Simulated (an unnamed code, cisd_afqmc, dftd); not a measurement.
Species: C2H3S, charge 0, doublet. C2H3S (SMILES C1S[CH]1, doublet).
B3LYP-D3(BJ)/def2-TZVP minimum from the unnamed code:
```
C
H 1 1.0842
H 1 1.0866 2 114.91
C 1 1.4523 2 119.01 3 -154.95
H 4 1.0800 1 131.27 2 133.83
S 4 1.7250 5 127.44 1 -97.29
```
Charge 0, spin multiplicity 2.

Property: atomisation energy (electronic, to ground-state atoms), in kcal/mol. Open shells are spin-unrestricted; no spin-orbit coupling. Cores are frozen in correlated methods. Rows without X2C or -DK are non-relativistic. The Monte Carlo rows (phaseless AFQMC, CISD trial, step 0.005/hartree) carry one-sigma bars that omit the constraint's bias. Outlying blocks are dropped, and bars are widened where a walk drifts. Over all cases where full CI ran beside it in this data, AFQMC minus full CI had a median of +0.1 mEh and passed +0.4 mEh in a tenth of the cases. CBS(X,Y): correlation extrapolated as X^-3, Hartree-Fock from the larger set (Q,5: extrapolated as (X+1)exp(-9√X)). A bracket is a step between two methods taken in the basis named. The functionals are non-relativistic, so their misses hold any scalar relativity. Double hybrids freeze cores in their MP2 part. 'core' is core correlation in cc-pwCVTZ (1s frozen past Ne), 'X2C' scalar relativity in cc-pVTZ-DK, both at CCSD(T). For partners of very few electrons the exact lower level stands in for a higher one.

```csv
level,program,atomisation energy (kcal/mol),difference against the last row
r2SCAN-D3(BJ)/def2-TZVPD,unnamed code + dftd3,525.2,6.9
r2SCANh/def2-TZVPD,unnamed code,520.8,2.5
B2GP-PLYP/def2-TZVPD,unnamed code,508.4,-9.9
MP2/cc-pV(T+d)Z,unnamed code,510.0,-8.3
MP2/cc-pV(Q+d)Z,unnamed code,519.3,1.0
"CCSD/CBS(cc-pV(T+d)Z,cc-pV(Q+d)Z)",unnamed code,503.9,-14.4
CCSD(T)/cc-pV(D+d)Z,unnamed code,471.5,-46.8
CCSDT(Q)/aug-cc-pV(D+d)Z,unnamed code,476.8,-41.5
CCSDT(Q)/cc-pV(D+d)Z,unnamed code,472.2,-46.1
AFQMC/CISD/cc-pV(D+d)Z,cisd_afqmc,472.5 ± 0.3,-45.8
"CCSD(T)/CBS(cc-pV(Q+d)Z,cc-pV(5+d)Z) + [CCSDT(Q) - CCSD(T)]/cc-pV(D+d)Z + core + X2C",unnamed code,518.3,0.0
```
